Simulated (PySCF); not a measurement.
## EPR parameters of C4H7O

C₄H₇O (doublet state).
Cartesian coordinates in Å at the GFN2-xTB level; atoms count from 1:
```
atom  x, y, z in Å
C1     2.238    0.196    0.391
C2     0.808    0.268    0.065
O3     0.092   -0.671    0.836
C4    -1.252   -0.711    0.695
C5    -2.031    0.025   -0.083
H6     2.929    0.828   -0.126
H7     2.578   -0.483    1.144
H8     0.638    0.076   -1.013
H9     0.414    1.287    0.257
H10   -1.657   -1.475    1.345
H11   -1.664    0.790   -0.743
H12   -3.092   -0.132   -0.074
```

The hyperfine couplings belong to this conformer and change with its torsions.

The species is `[CH2]COC=C` [radical].

Theory: UKS B3LYP, pcH-1 on C H O, non-relativistic, mean-field spin-orbit, GIAO in PySCF 2.14.0. The structure is a single GFN2-xTB conformer in the gas phase; no vibrational or solvent corrections. The geometry wasn't refined by DFT: couplings that depend on bond lengths, twists or pyramidal angles can differ widely from those at the functional's own minimum. Stability of the SCF solution: not tested.

```json
{"g1, g2, g3": "2.00219, 2.00273, 2.00292", "g_iso": "2.00261", "Form of g": "rhombic: the two nearest values differ by 26 % of g3 − g1", "⟨S²⟩": "0.7536 (exact 0.7500)", "α and β electrons": "20, 19", "HOMO–LUMO gap, α and β orbitals": "6.64, 4.79 eV"}
```

Hyperfine couplings atom by atom, in MHz; T1 to T3 are the principal values of the dipolar part; ρ(0) is the spin density at the nucleus:

```
atom  isotope  a_iso     T1     T2     T3  Mulliken spin population  ρ(0) (bohr⁻³)
  C1      13C   87.7  -82.8  -82.2  164.9                      1.08         0.0780
  C2      13C  -39.2   -2.7    0.8    1.9                     -0.09        -0.0349
  O3      17O    1.9   -1.4    0.5    0.9                      0.00        -0.0031
  C4      13C   -1.2   -0.6    0.2    0.3                      0.00        -0.0011
  C5      13C   -0.1   -0.3   -0.2    0.5                      0.00        -0.0001
  H6       1H  -64.1  -39.9   -0.3   40.2                     -0.05        -0.0143
  H7       1H  -66.6  -40.2    0.1   40.1                     -0.05        -0.0149
  H8       1H  120.6   -5.5   -3.9    9.4                      0.05         0.0270
  H9       1H  128.0   -5.7   -3.6    9.3                      0.05         0.0286
 H10       1H   -0.1   -0.9   -0.8    1.7                      0.00         0.0000
 H11       1H    0.1   -1.5   -1.1    2.6                      0.00         0.0000
 H12       1H    0.1   -0.6   -0.5    1.1                      0.00         0.0000
```

The largest Mulliken spin populations are on C1 (+1.08) and C2 (-0.09). No atom but C1 exceeds +0.15. The angles at C1 add up to 360.0°, so it is planar; its axial dipolar tensor and the negative couplings of its protons fit spin in a p orbital normal to that plane.

Axes: g2 points within 14° of the C1–C2 bond.

Under fast tumbling the dipolar parts average out, and these isotropic splittings remain: 2 × 1H (H8/H9, I = 1/2, 3 lines) with 4.44 mT and 2 × 1H (H6/H7, I = 1/2, 3 lines) with 2.33 mT.

Nuclei that the bonding pattern makes equivalent are averaged, as if the motion that swaps them (rotation, inversion, ring flip) were fast.

The 13C coupling of C1 (87.7 MHz) shows only in satellite lines or after enrichment, since that isotope makes up about 1.07 % of natural carbon.

Examples of negative spin density at the nucleus (bohr⁻³): C2 (-0.0349), H6/H7 (-0.0146) and O3 (-0.0031).

The PySCF run behind this (12 atoms in its input) took 30 s on one thread (processor not recorded).
